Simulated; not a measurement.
System: Si₂F₆ (charge 0, singlet). SMILES: F[Si](F)(F)[Si](F)(F)F
Geometry from a B3LYP-D3(BJ)/def2-TZVP optimisation:
```
Si
F 1 1.5800
F 1 1.5800 2 108.31
F 1 1.5800 2 108.31 3 -117.27
Si 1 2.3308 2 110.60 3 121.36
F 5 1.5800 1 110.60 2 59.54
F 5 1.5800 6 108.31 1 121.36
F 5 1.5800 6 108.31 7 117.27
```


Wanted: enthalpy of formation at 298 K (from the atomisation energy, B3LYP-D3(BJ)/def2-TZVP harmonic zero-point and thermal terms from the program, and the atoms' enthalpies of formation in the G2/97 table, which holds older values for B and Si; no spin-orbit terms, and no core term in the frozen-core levels), in kcal/mol. Cores are frozen in the correlated levels unless marked. Open shells are spin-unrestricted. Spin-orbit coupling is left out. Non-relativistic. The coupled-cluster limit lacks core correlation, which all-electron functionals hold. CBS(X,Y): correlation extrapolated as X^-3; Hartree-Fock from the larger set.

| level | program | enthalpy of formation at 298 K (kcal/mol) |
|---|---|---|
| HF/6-31G* | unnamed code | -309.1 |
| revPBE/def2-TZVPD | unnamed code | -520.9 |
| PBE0-D3(BJ)/def2-TZVP | unnamed code + dftd3 | -540.7 |
| BHLYP/def2-TZVPD | unnamed code | -502.8 |
| CAM-B3LYP/def2-TZVPD | unnamed code | -554.9 |
| B2GP-PLYP/def2-TZVPD | unnamed code | -549.0 |
| RPA@PBE/cc-pV(Q+d)Z | unnamed code | -486.0 |
| MP2/aug-cc-pV(D+d)Z | unnamed code | -537.6 |
| CCSD/cc-pV(T+d)Z | unnamed code | -517.5 |
| CCSD(T)/CBS(cc-pV(T+d)Z,cc-pV(Q+d)Z) | unnamed code | -569.7 |
